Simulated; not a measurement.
# CHO4S: the cost of one run

Computed with an electronic-structure code (the levels named in each step, unless a step's input says otherwise).

## (1) The structure to begin with

Bond lengths: O1–C2 1.149 Å, C2–O3 1.139 Å, O4–S5 1.463 Å, S5–O6 1.650 Å, O6–H7 0.967 Å. Angles: O1–C2–O3 177.2°, O4–S5–O6 107.8°, S5–O6–H7 112.0°.

Structure file:

```xyz
7

O    -0.2990   -0.9601    1.5023
C    -0.9004   -0.0125    1.7474
O    -1.5137    0.9025    2.0378
O    -0.0669    0.9223   -0.5663
S     0.7090    0.2469   -1.6069
O     1.0877   -1.2608   -1.0548
H     0.7430   -1.4183   -0.1650
```

## (2) A rough first relaxation, PBE-D4/def2-SVP

This run stands in another session on the same molecule. It ended at:

```xyz
7

O    -0.2936   -1.0303    1.4909
C    -0.8908   -0.0496    1.7640
O    -1.4970    0.8964    2.0831
O    -0.1040    1.0219   -0.6805
S     0.7636    0.2254   -1.6381
O     1.1043   -1.2936   -1.0088
H     0.6772   -1.3502   -0.1159
```

## (3) Relaxation, PBE0-D4/def2-TZVPP

File input.yaml:

```yaml
crystal:
  periodic: [false, false, false]
  atoms:
    - { symbol: O, position_ang: [-0.29363281, -1.03026527, 1.49086702] }
    - { symbol: C, position_ang: [-0.8908157, -0.04957709, 1.76397765] }
    - { symbol: O, position_ang: [-1.49696145, 0.89644208, 2.08311871] }
    - { symbol: O, position_ang: [-0.10399855, 1.02188323, -0.68052365] }
    - { symbol: S, position_ang: [0.76357814, 0.22535005, -1.63811706] }
    - { symbol: O, position_ang: [1.10434219, -1.29359611, -1.00883979] }
    - { symbol: H, position_ang: [0.67724818, -1.35023689, -0.11589287] }
magnetization:
  spin_polarized: true
  initial_magnetization: 1
basis:
  gaussian: { orbitals: def2-TZVPP }
hamiltonian:
  xc: pbe0
  dispersion: d4
relax:
  f_tol: 0.002
  max_steps: 150
```

The run is started by

```sh
dft run input.yaml --threads 4 --pin off --max-ram 10240MiB --backend cpu --events-out ev --progress --plain --runs-dir out
```

What time and memory should one allow on 4 threads of Intel Xeon 6975P-C (Granite Rapids), shared host?

About 56 s, with a peak of 0.71 GiB.
